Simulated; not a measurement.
Job for the program: R-PBE/cc-pVTZ on H2, a point of a bond scan (R = 0.744 Å).

Input:
```yaml
crystal:
  periodic: [false, false, false]
  atoms:
    - {symbol: H, position_ang: [-0.00000000, -0.00000000, -0.37197904]}
    - {symbol: H, position_ang: [0.00000000, 0.00000000, 0.37197904]}
basis:
  gaussian:
    orbitals: cc-pVTZ
    pivot_positions_ang: [[-0.00000000, -0.00000000, -0.37197904], [0.00000000, 0.00000000, 0.37197904]]
hamiltonian:
  xc: {name: PBE}
scf: {lower_state_search: off}
output: {orbitals: {seedname: ./end}}
```

The head of its log:

```
WARN dft: RAYON_NUM_THREADS=2 ignored (pool sized by the plan → 2); use --threads N
Functional definition: PBE
these checks for a lower state are left out or cut short: stability, starts, cluster_reference, orbital_swaps, neighbouring_geometries, increment
integrals: 0.00 GiB planned
120 factors; their error is unknown
mean field: 0.05 GiB planned
mean field evaluation 1: about -31.4003 eV, gradient 9.5e0 eV
mean field evaluation 2: about -31.6913 eV, gradient 3.3e0 eV
```

Question: Predict the final total energy.

Answer: -1.1661 hartree.
